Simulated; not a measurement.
Reaction (isomerisation): `c1cocn1` → `C#COC=N`

Program: an electronic-structure code. Geometries: PBE0-D4/def2-TZVP. ΔE: electronic, gas phase. CBS: MP2 limit from def2 TZ/QZ plus the TZ coupled-cluster correction, frozen cores. DFT in def2-TZVPP. One conformer a species, not always the lowest.

`c1cocn1`:

Z-matrix (Å, degrees):
```
C
N 1 1.382
C 1 1.348 2 109.0
H 1 1.078 2 122.1 3 -180.0
C 2 1.285 1 104.2 3 0.0
O 3 1.358 1 107.9 2 -0.0
H 3 1.076 1 135.2 2 -180.0
H 5 1.079 2 128.4 1 -180.0
```

`C#COC=N`:

```xyz
8

C     1.914   -0.024    0.459
C     0.763    0.240    0.661
O    -0.482    0.529    0.887
C    -1.401    0.144   -0.093
N    -1.170   -0.445   -1.162
H     2.942   -0.246    0.306
H    -2.388    0.452    0.237
H    -0.178   -0.650   -1.293
```

```csv
level,ΔE (kcal/mol)
PBE0-D4,58.0
CAM-B3LYP-D4,53.8
```

Question: What does CCSD(T)/CBS give? (Estimate.)

Answer: The calculation gave: +53.1 kcal/mol. The listed levels differ from it by 4.9, 0.7 kcal/mol.

Largest T1 diagnostic among the species: 0.015.

At CCSD(T), def2-SVP lies +2.9 kcal/mol from the extrapolated value and def2-TZVPP +0.1 kcal/mol. Leaving LDA and LC-ωPBE aside and taking each functional with its dispersion term where it has one, the values, not all of them listed here, spread over 9.4 kcal/mol, from BLYP-D4 to PBE-QIDH. LDA lies +6.4 kcal/mol from PBE without D4.

CCSD(T)/CBS has its own doubt, a few kJ/mol and more with outer-core shells, so smaller differences from it don't rank the levels.

Wall-clock times of runs on species here (8 atoms): BLYP-D4/def2-TZVPP single point (2 runs), 2.3 to 2.4 s each; CAM-B3LYP-D4/def2-TZVPP single point (2 runs), 3.3 s each; CCSD(T)/def2-SVP single point (2 runs), 3.7 to 4 s each; PBE0-D4/def2-TZVP vibrational analysis (2 runs), 1.8 to 1.9 min each. They ran on 2 threads of Arm Neoverse V1 (where recorded). Some hosts were shared with other jobs. The program was a development build.
